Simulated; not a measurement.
A nudged elastic band was laid between two geometries of CH7BS (10 atoms, charge 0, multiplicity 1).

These are results of RKS PBE-D4/6-31G* in the program, not measurements.

```json
{"movable images": "7", "climbing image": "yes", "spring": "5.0 eV/Å²", "optimiser": "quadratic models (default)", "start path": "through a guess of the saddle point", "force threshold": "0.03 eV/Å", "iteration limit": "60", "end points": "relaxed"}
```

Initial state:

```xyz
10
Properties=species:S:1:pos:R:3
B -0.074 -0.231 0.391
C 0.154 0.345 1.875
H -0.678 0.144 2.575
H 1.092 0.017 2.359
H 0.223 1.446 1.789
H 0.873 -0.135 -0.372
H -1.157 -0.031 -0.125
S -0.020 -2.284 0.619
H -0.521 -2.742 -0.560
H -1.171 -2.568 1.291
```

Final state:

```xyz
10
Properties=species:S:1:pos:R:3
B -0.022 -0.743 -0.724
C -0.007 0.077 2.673
H -0.980 0.289 3.142
H 0.803 0.307 3.383
H 0.110 0.702 1.774
H 1.032 -0.171 -0.785
H -1.077 -0.171 -0.710
S 0.074 -2.524 -0.680
H -1.254 -2.822 -0.623
H 0.044 -0.986 2.392
```

(1) Which bonds break or form, and what moves?

(2) Give the energies along the band, and the barrier.

(3) What is the geometry of the highest image?

Answers

(1) Bonds broken: B1–C2, S8–H10. Bonds formed: C2–H10. CH7BS becomes BH3S + CH4.

(2) The run converged. The highest image is number 4 of 0 to 8, 17.0 kcal/mol above the first end and 33.8 kcal/mol above the last; the last end lies 16.8 kcal/mol below the first. Beside the main top the profile has a ripple of under 15 meV (maxima at images 2, 4), which may be a very shallow well or noise. A vibrational analysis at the climbing image gives one clearly imaginary mode, 780i cm⁻¹: a first-order saddle point. The orbitals stay closed-shell, which can raise the energy where a bond breaks towards radicals; this wasn't checked here.

| image | path coordinate (Å) | energy (kcal/mol) | B1–C2 (Å) | S8–H10 (Å) | C2–H10 (Å) |
| --- | --- | --- | --- | --- | --- |
| 0 | 0.00 | 0.0 | 1.61 | 1.36 | 3.25 |
| 1 | 1.15 | 1.5 | 1.61 | 1.36 | 2.94 |
| 2 | 2.30 | 2.3 | 1.60 | 1.37 | 3.43 |
| 3 | 3.45 | 1.9 | 1.61 | 1.36 | 2.51 |
| 4 | 4.60 | 17.0 | 1.73 | 1.61 | 1.50 |
| 5 | 5.35 | -2.4 | 2.27 | 2.21 | 1.14 |
| 6 | 6.10 | -13.3 | 2.80 | 2.63 | 1.10 |
| 7 | 6.85 | -16.5 | 3.23 | 3.07 | 1.10 |
| 8 | 7.61 | -16.8 | 3.50 | 3.44 | 1.10 |

(3) 
```xyz
10
Properties=species:S:1:pos:R:3:forces:R:3
B -0.006 -0.337 0.216 0.00 0.00 0.00
C -0.062 0.022 1.908 0.00 0.00 0.00
H -0.986 -0.245 2.448 0.00 0.00 0.00
H 0.815 -0.217 2.535 0.00 0.00 0.00
H -0.064 1.117 1.768 0.00 0.00 0.00
H 1.055 0.029 -0.220 0.00 0.00 0.00
H -1.047 -0.008 -0.288 0.00 0.00 0.00
S 0.134 -2.407 0.042 0.00 0.00 0.00
H -1.187 -2.684 0.212 0.00 0.00 0.00
H 0.070 -1.310 1.221 0.00 0.00 0.00
```

The run took 4.5 min on 1 thread of Arm Neoverse V1, on a shared host, peak memory 0.12 GiB.
